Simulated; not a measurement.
We consider rock-salt CaTe, described by PBEsol+SOC (PAW).

Run with plane-wave cutoff 520 eV, 10×10×10 k mesh, Fermi–Dirac smearing 0.01 eV, PAW data made under PBE.

Response to compression and expansion:

| V (Å³/atom) | P (GPa) | direct gap at Γ (eV) | smallest gap on the k mesh (eV) |
|---|---|---|---|
| 29.277 | 2.84 | 2.507 | 0.859 |
| 29.900 | 1.80 | 2.540 | 0.933 |
| 30.523 | 0.85 | 2.570 | 1.001 |
| 31.146 | 0.00 | 2.596 | 1.066 |
| 31.769 | -0.77 | 2.620 | 1.126 |
| 32.391 | -1.46 | 2.640 | 1.182 |
| 33.014 | -2.09 | 2.568 | 1.235 |

The fundamental gap (1.07 eV at the equilibrium volume, with added k points) lies elsewhere than Γ–Γ.
